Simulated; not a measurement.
Input (RI-MP2/aug-cc-pVTZ):
A basis named .json is the Basis Set Exchange file of that set.

Input:
```yaml
crystal:
  periodic: [false, false, false]
  atoms:
    - {symbol: C, position_ang: [0.05579033, 1.15754012, 0.28323632]}
    - {symbol: C, position_ang: [0.06380645, -1.16293543, 0.25834942]}
    - {symbol: C, position_ang: [0.76494387, 0.00613078, -0.32524909]}
    - {symbol: C, position_ang: [-0.67692040, 0.00170417, -0.37693512]}
    - {symbol: H, position_ang: [0.02306974, 1.28115780, 1.36609250]}
    - {symbol: H, position_ang: [0.06246247, 2.08444980, -0.27861575]}
    - {symbol: H, position_ang: [0.03202083, -1.30997191, 1.33830284]}
    - {symbol: H, position_ang: [0.07684004, -2.07751359, -0.32325246]}
    - {symbol: H, position_ang: [-1.44011468, 0.00724010, -1.13893632]}
basis:
  gaussian:
    orbitals: aug-cc-pVTZ
    fitting: {mean_field: def2-universal-jkfit, correlation: aug-cc-pVTZ-RIFIT.json}
magnetization: {spin_polarized: true, initial_magnetization: 1}
correlation: {method: mp2, electrons: outside_noble_gas}
```

Output:

```
Functional definition: HF
integrals: 0.37 GiB planned
390 factors; integrals over basis functions are off by at most 9.3e-1 eV
mean field: 0.88 GiB planned
mean field evaluation 1: about -4194.0935 eV, gradient 2.5e1 eV
mean field evaluation 2: about -4197.1103 eV, gradient 1.1e1 eV
mean field evaluation 4: about -4197.9078 eV, gradient 1.0e0 eV
mean field evaluation 8: about -4197.9450 eV, gradient 4.3e-3 eV
mean field -4197.94504889 eV, -154.2716350774 hartree, gradient 2.1e-6 eV, S^2 0.762297; 0 other end points of the search recorded, 0 dependent functions left out
4 core orbitals not correlated
654 factors; their error is unknown
reference -4197.94504889 eV, -154.2716350774 hartree; 11, 10 occupied and 284, 285 virtual orbitals, 654 factors
second order -17.44537088 eV of doubles, -0.00000000 eV of singles
Total energy: -4215.39041978 eV, -154.9127406325 hartree
```

It need not be the lowest isomer of its formula.
